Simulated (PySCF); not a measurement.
# C₃H₄NS−: a tour of settings, part 2 of 2

PySCF 2.14.0. Atoms count from 0.

## (4) Indirect couplings: wB97X/6-311G**

What the job is given:

```
{"job": {"kind": "j", "xc": "wB97X", "basis": "6-311G**"}, "charge": -1, "multiplicity": 1}
C      1.801648     0.218773    -0.280147
N      0.609280     0.583302    -0.016694
C     -0.404553    -0.298622     0.015663
C     -1.702569     0.021793     0.297451
S     -2.380941     1.513845     0.663754
H      2.099099    -0.820587    -0.498886
H      2.585214     0.962773    -0.293763
H     -0.184920    -1.362592    -0.197743
H     -2.408697    -0.812691     0.285185
```

Method: wB97X/6-311G** indirect spin-spin coupling, non-relativistic, gas phase.

The log of the run:

```text
coarse grid: 8424 points
cycle   1  E = -569.5616410243  dE =  7.517e-01  |g| = 5.035e-01  |ddm| = 2.547e+00
cycle   2  E = -569.5984265710  dE = -3.679e-02  |g| = 5.165e-01  |ddm| = 1.350e+00
cycle   3  E = -569.6585659264  dE = -6.014e-02  |g| = 5.723e-02  |ddm| = 5.499e-01
cycle   4  E = -569.6595032956  dE = -9.374e-04  |g| = 3.726e-02  |ddm| = 1.206e-01
cycle   5  E = -569.6598328311  dE = -3.295e-04  |g| = 1.121e-02  |ddm| = 3.907e-02
cycle   6  E = -569.6598903380  dE = -5.751e-05  |g| = 3.884e-03  |ddm| = 2.635e-02
cycle   7  E = -569.6598985222  dE = -8.184e-06  |g| = 1.772e-03  |ddm| = 9.167e-03
final grid: 77856 points
cycle   8  E = -569.6566491060  dE = -7.890e-05  |g| = 4.240e-03  |ddm| = 1.753e-02
cycle   9  E = -569.6566504476  dE = -1.342e-06  |g| = 2.945e-03  |ddm| = 4.445e-03
cycle  10  E = -569.6566519707  dE = -1.523e-06  |g| = 8.965e-04  |ddm| = 2.454e-03
cycle  11  E = -569.6566521986  dE = -2.279e-07  |g| = 2.385e-04  |ddm| = 9.488e-04
cycle  12  E = -569.6566522356  dE = -3.705e-08  |g| = 1.187e-04  |ddm| = 6.415e-04
cycle  13  E = -569.6566522437  dE = -8.012e-09  |g| = 3.724e-05  |ddm| = 2.553e-04
cycle  14  E = -569.6566522463  dE = -2.645e-09  |g| = 1.425e-05  |ddm| = 2.427e-04
cycle  15  E = -569.6566522464  dE = -1.078e-10  |g| = 5.350e-06  |ddm| = 3.166e-05
converged SCF energy = -569.6566522464

Indirect spin-spin couplings (Hz)
  i      j    bonds     total        FC       PSO       DSO        SD
  0 C    1 N    1    -12.125   -15.636     6.822    -0.062    -3.249
  0 C    2 C    2     -6.835    -4.150     0.243    -0.082    -2.846
  0 C    3 C    3     16.675    11.567     0.837    -0.101     4.373
  0 C    4 S    4      4.085     0.671    -0.451    -0.020     3.885
  0 C    5 H    1    129.956   128.324     0.494     0.769     0.370
  0 C    6 H    1    154.845   153.400     0.530     0.724     0.191
  0 C    7 H    3     10.563    11.226    -0.489    -0.049    -0.125
  0 C    8 H    4     -1.372    -1.443     0.501    -0.379    -0.051
  1 N    2 C    1     -9.202   -11.013     2.940    -0.098    -1.032
  1 N    3 C    2     -6.561    -7.385    -0.310     0.004     1.131
  1 N    4 S    3      0.022    -0.509    -0.396    -0.001     0.928
  1 N    5 H    2      5.119     3.399     1.469     0.246     0.005
  1 N    6 H    2     -7.302    -8.690     1.310     0.198    -0.120
  1 N    7 H    2      2.175     1.332     0.646     0.156     0.041
  1 N    8 H    3     -5.104    -5.226    -0.056     0.195    -0.016
  2 C    3 C    1     87.349    91.626    -7.461     0.254     2.929
  2 C    4 S    2      0.673     0.692    -2.451    -0.013     2.446
  2 C    5 H    3     12.566    12.953    -0.331    -0.007    -0.048
  2 C    6 H    3     16.642    16.719     0.460    -0.612     0.075
  2 C    7 H    1    122.580   120.043     1.135     1.114     0.288
  2 C    8 H    2      5.890     7.063    -0.879    -0.213    -0.081
  3 C    4 S    1    -33.343   -23.495    -7.852     0.032    -2.028
  3 C    5 H    4     -1.656    -1.869     0.429    -0.265     0.050
  3 C    6 H    4     -1.590    -1.691     0.378    -0.344     0.066
  3 C    7 H    2      8.195     9.547    -1.090    -0.239    -0.023
  3 C    8 H    1    126.784   125.495    -0.091     1.003     0.377
  4 S    5 H    5     -0.550    -0.415     0.014    -0.075    -0.074
  4 S    6 H    5     -0.549    -0.542     0.011    -0.055     0.037
  4 S    7 H    3     -0.097     0.775    -0.743    -0.133     0.004
  4 S    8 H    2      2.818     3.902    -1.030    -0.096     0.042
  5 H    6 H    2     11.083    10.889     3.072    -3.275     0.397
  5 H    7 H    4     -0.452    -0.705    -1.222     1.466     0.009
  5 H    8 H    5      1.168     1.386     0.743    -0.836    -0.126
  6 H    7 H    4     -2.058    -1.454     1.481    -1.967    -0.118
  6 H    8 H    5      1.936     1.742     1.205    -1.422     0.411
  7 H    8 H    3      6.201     6.039    -0.164     0.166     0.160
```

It took 37 s on 1 thread of Arm Neoverse N1, shared host; peak memory 0.57 GiB.

A normal end doesn't make this result sound: the state lies near a triplet instability (lowest triplet Hessian root 0.030 Eh), which can inflate the couplings, so they are set aside. Its HOMO lies at -2.34 eV, against -0.25 eV in step 2 (PBE0/pcSseg-1), a different level, so the two don't compare directly.

## (5) Nuclear shieldings: PBE0/pcSseg-1

Settings changed since step 4:

```diff
@@ -1,2 +1,2 @@
-{"job": {"kind": "j", "xc": "wB97X", "basis": "6-311G**"}, "charge": -1, "multiplicity": 1}
+{"job": {"kind": "nmr", "xc": "PBE0", "basis": "pcSseg-1", "pop": false, "grid": 1, "scf": {"level_shift": 0.3}}, "charge": -1, "multiplicity": 1}
 C      1.801648     0.218773    -0.280147
```

With the program's defaults for keys left out, this is: GIAO PBE0/pcSseg-1 NMR shielding, non-relativistic, gas phase.

The log of the run:

```text
final grid: 36864 points
cycle   1  E = -569.1621409938  dE =  6.763e-01  |g| = 5.496e-01  |ddm| = 2.818e+00
cycle   2  E = -569.2447839032  dE = -8.264e-02  |g| = 4.218e-01  |ddm| = 1.337e+00
cycle   3  E = -569.2754706748  dE = -3.069e-02  |g| = 1.387e-01  |ddm| = 2.712e-01
cycle   4  E = -569.2807437487  dE = -5.273e-03  |g| = 5.802e-02  |ddm| = 2.344e-01
cycle   5  E = -569.2816211576  dE = -8.774e-04  |g| = 1.563e-02  |ddm| = 9.787e-02
cycle   6  E = -569.2817081530  dE = -8.700e-05  |g| = 4.396e-03  |ddm| = 4.570e-02
cycle   7  E = -569.2817209670  dE = -1.281e-05  |g| = 2.074e-03  |ddm| = 1.916e-02
cycle   8  E = -569.2817247506  dE = -3.784e-06  |g| = 1.069e-03  |ddm| = 9.476e-03
cycle   9  E = -569.2817259811  dE = -1.231e-06  |g| = 5.723e-04  |ddm| = 5.177e-03
cycle  10  E = -569.2817264009  dE = -4.198e-07  |g| = 3.071e-04  |ddm| = 2.608e-03
cycle  11  E = -569.2817265503  dE = -1.494e-07  |g| = 2.087e-04  |ddm| = 1.424e-03
cycle  12  E = -569.2817266062  dE = -5.592e-08  |g| = 1.374e-04  |ddm| = 7.900e-04
cycle  13  E = -569.2817266277  dE = -2.149e-08  |g| = 8.997e-05  |ddm| = 4.340e-04
cycle  14  E = -569.2817266358  dE = -8.106e-09  |g| = 6.561e-05  |ddm| = 2.609e-04
cycle  15  E = -569.2817266392  dE = -3.410e-09  |g| = 4.575e-05  |ddm| = 1.542e-04
cycle  16  E = -569.2817266407  dE = -1.414e-09  |g| = 3.154e-05  |ddm| = 8.921e-05
cycle  17  E = -569.2817266413  dE = -6.150e-10  |g| = 2.174e-05  |ddm| = 5.262e-05
level shift removed, Fock matrix diagonalised once more
converged SCF energy = -569.2817266413

GIAO shielding tensors (ppm)
atom      isotropic    diamagn.    paramagn.     s11        s22        s33       span
  0 C       70.839     252.990    -182.151     -9.716    108.203    114.030    123.746
  1 N     -138.589     325.476    -464.066   -509.322   -190.055    283.609    792.931
  2 C       51.268     254.356    -203.088    -41.207     94.391    100.620    141.827
  3 C        4.138     251.989    -247.851   -127.256      4.278    135.392    262.648
  4 S      306.113    1056.487    -750.374    -14.693    194.521    738.511    753.204
  5 H       25.219      31.289      -6.070     22.800     25.086     27.770      4.970
  6 H       26.221      30.682      -4.461     23.890     25.895     28.879      4.989
  7 H       25.016      32.877      -7.862     22.092     25.422     27.533      5.442
  8 H       23.400      30.218      -6.818     20.050     20.223     29.926      9.876
```

Wall time 7.6 s (1 thread of Arm Neoverse N1, shared host); peak memory 0.51 GiB.

Key values: δ C3 182.8, C2 135.7, C0 116.1, N1 406.3, H8 8.32, H7 6.70 ppm.

## (6) J couplings: PBE0/cc-pVTZ

Settings changed since step 5:

```diff
@@ -1,2 +1,2 @@
-{"job": {"kind": "nmr", "xc": "PBE0", "basis": "pcSseg-1", "pop": false, "grid": 1, "scf": {"level_shift": 0.3}}, "charge": -1, "multiplicity": 1}
+{"job": {"kind": "j", "xc": "PBE0", "basis": "cc-pVTZ", "scf": {"conv": 1e-08}}, "charge": -1, "multiplicity": 1}
 C      1.801648     0.218773    -0.280147
```

With the program's defaults for keys left out, this is: PBE0/cc-pVTZ indirect spin-spin coupling, non-relativistic, gas phase.

The log of the run:

```text
final grid: 77856 points
cycle   1  E = -569.3024316757  dE =  6.405e-01  |g| = 4.818e-01  |ddm| = 5.999e+00
cycle   2  E = -569.2018447013  dE =  1.006e-01  |g| = 7.726e-01  |ddm| = 2.922e+00
cycle   3  E = -569.3881054503  dE = -1.863e-01  |g| = 1.425e-01  |ddm| = 1.579e+00
cycle   4  E = -569.3928423185  dE = -4.737e-03  |g| = 6.031e-02  |ddm| = 3.420e-01
cycle   5  E = -569.3938186758  dE = -9.764e-04  |g| = 1.852e-02  |ddm| = 1.101e-01
cycle   6  E = -569.3938950802  dE = -7.640e-05  |g| = 5.301e-03  |ddm| = 3.406e-02
cycle   7  E = -569.3939022534  dE = -7.173e-06  |g| = 1.258e-03  |ddm| = 7.904e-03
cycle   8  E = -569.3939027233  dE = -4.698e-07  |g| = 4.905e-04  |ddm| = 2.638e-03
cycle   9  E = -569.3939027731  dE = -4.986e-08  |g| = 1.015e-04  |ddm| = 8.212e-04
cycle  10  E = -569.3939027754  dE = -2.255e-09  |g| = 5.306e-05  |ddm| = 2.375e-04
converged SCF energy = -569.3939027754

Indirect spin-spin couplings (Hz)
  i      j    bonds     total        FC       PSO       DSO        SD
  0 C    1 N    1    -10.693   -14.786     6.344    -0.059    -2.191
  0 C    2 C    2     -2.933    -1.807     0.249    -0.084    -1.291
  0 C    3 C    3     13.026     9.412     0.810    -0.102     2.905
  0 C    4 S    4      3.094     0.285    -0.490    -0.020     3.319
  0 C    5 H    1    131.211   129.585     0.760     0.750     0.116
  0 C    6 H    1    156.812   155.226     0.860     0.698     0.028
  0 C    7 H    3      9.936    10.535    -0.441    -0.052    -0.106
  1 N    2 C    1     -6.526    -9.230     3.291    -0.096    -0.491
  1 N    3 C    2     -6.557    -6.877    -0.252     0.004     0.568
  1 N    4 S    3     -0.657    -0.599    -0.471    -0.001     0.414
  1 N    5 H    2      4.253     2.786     1.316     0.248    -0.097
  1 N    6 H    2     -8.486    -9.652     1.196     0.201    -0.232
  1 N    7 H    2      1.882     0.994     0.673     0.158     0.058
  1 N    8 H    3     -5.096    -5.290    -0.037     0.196     0.035
  2 C    3 C    1     95.810   100.462    -6.707     0.249     1.805
  2 C    4 S    2     -0.440     0.410    -2.365    -0.013     1.528
  2 C    5 H    3     11.098    11.584    -0.372    -0.011    -0.104
  2 C    6 H    3     16.011    16.163     0.433    -0.616     0.031
  2 C    7 H    1    126.786   124.253     1.252     1.084     0.197
  2 C    8 H    2      7.758     8.681    -0.775    -0.219     0.071
  3 C    4 S    1    -30.513   -21.165    -8.232     0.033    -1.150
  3 C    5 H    4     -0.477    -0.800     0.445    -0.266     0.145
  3 C    6 H    4     -0.207    -0.395     0.402    -0.345     0.131
  3 C    7 H    2     10.673    11.765    -0.891    -0.247     0.046
  3 C    8 H    1    133.739   132.177     0.271     0.981     0.311
  4 S    5 H    5     -0.430    -0.424    -0.006    -0.075     0.075
  4 S    6 H    5     -0.452    -0.562     0.024    -0.055     0.141
  4 S    7 H    3      0.033     0.958    -0.810    -0.134     0.018
  4 S    8 H    2      1.698     2.881    -1.146    -0.097     0.061
  5 H    6 H    2     14.700    14.361     3.205    -3.325     0.459
  5 H    8 H    5      0.720     0.848     0.784    -0.839    -0.073
  6 H    7 H    4     -1.800    -1.214     1.508    -1.980    -0.114
  6 H    8 H    5      1.318     1.266     1.246    -1.429     0.236
  7 H    8 H    3      5.626     5.397    -0.058     0.149     0.139
```

It took 55 s on 1 thread of Arm Neoverse N1, shared host; peak memory 0.83 GiB.

It converged, yet the result is unsound: the state lies near a triplet instability (lowest triplet Hessian root 0.038 Eh), which can inflate the couplings, so they are set aside. Its HOMO lies at -0.30 eV, against -0.25 eV in step 2 (PBE0/pcSseg-1), a different level, so the two don't compare directly.

## (7) Outcome

This closing draws on all 2 parts.

| quantity | value |
| --- | --- |
| 13C shifts against TMS (PBE0/pcSseg-1) | 182.8, 135.7, 116.1 ppm |
| 1H shifts against TMS (PBE0/pcSseg-1) | 8.32, 6.70, 6.50, 5.50 ppm |
| 15N shifts against NH3 (PBE0/pcSseg-1) | 406.3 ppm |
| 33S shifts against CS2 (PBE0/pcSseg-1) | 198 ppm |
| lowest singlet (PBE0/def2-SVPD) | 2.80 eV (443 nm), f = 0.000 |
| brightest single state of those computed | state 2, 3.56 eV, f = 0.425 |
| lowest triplet | 1.96 eV |
| property runs in this session | 5, of which 0 failed and 2 gave unsound results |

**Reading.** Single values in the summary come from the first sound run of each kind (PBE0/pcSseg-1; PBE0/def2-SVPD), which need not be the best level. At PBE0/pcSseg-1: The largest span, 793 ppm, is at N1, where the paramagnetic term is -464 ppm. The first singlet state (HOMO−1→LUMO 0.99) lies at 2.80 eV and is dark; of the 6 states computed, the strongest absorption comes from state 2 at 3.56 eV. The lowest triplet lies 0.84 eV below the lowest singlet (triplets in Tamm-Dancoff, singlets in full TDDFT). The lowest singlet lies above −ε(HOMO); no detachment energy was computed, so the anion's states may not be bound.
